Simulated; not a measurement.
Program: an electronic-structure code.

Input file:

```yaml
crystal:
  periodic: [false, false, false]
  atoms:
    - { symbol: C, position_ang: [0.498555, -0.607052, -1.166767] }
    - { symbol: C, position_ang: [0.591123, -0.736522, 0.155609] }
    - { symbol: O, position_ang: [-0.008886, 0.007149, 1.143038] }
    - { symbol: C, position_ang: [-0.830934, 1.041277, 0.911676] }
    - { symbol: O, position_ang: [-1.165984, 1.471665, -0.150026] }
    - { symbol: H, position_ang: [-0.10514, 0.155875, -1.65315] }
    - { symbol: H, position_ang: [1.065059, -1.312366, -1.777956] }
    - { symbol: H, position_ang: [1.202594, -1.509032, 0.62739] }
    - { symbol: H, position_ang: [-1.157787, 1.442606, 1.893086] }
basis:
  gaussian: { orbitals: def2-SVP }
hamiltonian:
  xc: pbe0
  dispersion: d4
neb:
  order_check: false
  images: 6
  f_tol: 0.05
  max_iterations: 8
  initial_path: idpp
  climbing: false
  final_atoms:
    - { symbol: C, position: [0.60167215, -0.55884866, -1.10968326] }
    - { symbol: C, position: [0.44507369, -0.81384976, 0.18793149] }
    - { symbol: O, position: [-0.5349412, -0.29263525, 0.98228575] }
    - { symbol: C, position: [-0.87654314, 1.01163308, 0.86355507] }
    - { symbol: O, position: [-1.83806155, 1.46702199, 1.39051888] }
    - { symbol: H, position: [-0.07756144, 0.08749759, -1.67036277] }
    - { symbol: H, position: [1.42488294, -1.02751143, -1.6503426] }
    - { symbol: H, position: [1.08907592, -1.50168423, 0.74265171] }
    - { symbol: H, position: [-0.14499738, 1.58197668, 0.24634573] }
```

Launched with:

```bash
$ dft run input.yaml --threads 1 --pin off --max-ram 2048MiB --backend cpu --events-out ev --progress --plain --runs-dir out
```

Does this input run?

The input was rejected before any iteration.

```
Error: 9 input errors — fix all and re-run
  1. invalid value for `neb.final_atoms`: atom 0 takes position alone, and under basis.gaussian position_ang alone
  2. invalid value for `neb.final_atoms`: atom 1 takes position alone, and under basis.gaussian position_ang alone
  3. invalid value for `neb.final_atoms`: atom 2 takes position alone, and under basis.gaussian position_ang alone
  4. invalid value for `neb.final_atoms`: atom 3 takes position alone, and under basis.gaussian position_ang alone
  5. invalid value for `neb.final_atoms`: atom 4 takes position alone, and under basis.gaussian position_ang alone
  6. invalid value for `neb.final_atoms`: atom 5 takes position alone, and under basis.gaussian position_ang alone
  7. invalid value for `neb.final_atoms`: atom 6 takes position alone, and under basis.gaussian position_ang alone
  8. invalid value for `neb.final_atoms`: atom 7 takes position alone, and under basis.gaussian position_ang alone
  9. invalid value for `neb.final_atoms`: atom 8 takes position alone, and under basis.gaussian position_ang alone
```

Time and hardware: the PBE0-D4/def2-SVP path search behind this (9 atoms in its input) lasted 0.03 s of wall time on one thread of Arm Neoverse V1. The host was shared with other jobs. The program was a development build.
